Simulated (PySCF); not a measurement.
PySCF input:

```python
from pyscf import gto, scf, dft

mol = gto.M(
    atom='''
    C    -0.12819188   -1.79855064   -0.02279421
    C     0.14036256   -0.52663028   -0.01391446
    C     0.04067635    0.80462693    0.01087614
    H    -1.15297079   -2.16660009    0.01318024
    H     0.65584793   -2.54974214   -0.06640254
    N     0.02572010    1.97709517    0.02974534
    ''',
    basis='def2-tzvpd',
    charge=0,
    spin=1,
    verbose=4,
)

mf = scf.UHF(mol).density_fit(auxbasis='def2-universal-jkfit')
mf.conv_tol = 1e-9
mf.max_cycle = 100
mf.max_memory = 1500
mf.kernel()
if not mf.converged:
    mf = mf.newton()
    mf.kernel(mf.make_rdm1())
for _ in range(2):
    mo, _, stable, _ = mf.stability(return_status=True)
    if stable:
        break
    mf.kernel(mf.make_rdm1(mo, mf.mo_occ))
mf.analyze()
```

Task: Which total energy does the run end on?

Result: -169.19736 Eh (HF/def2-TZVPD).

It need not be the lowest isomer of its formula.

The determinant is spin-contaminated: <S^2> is 1.38 against 0.75 for a pure state.
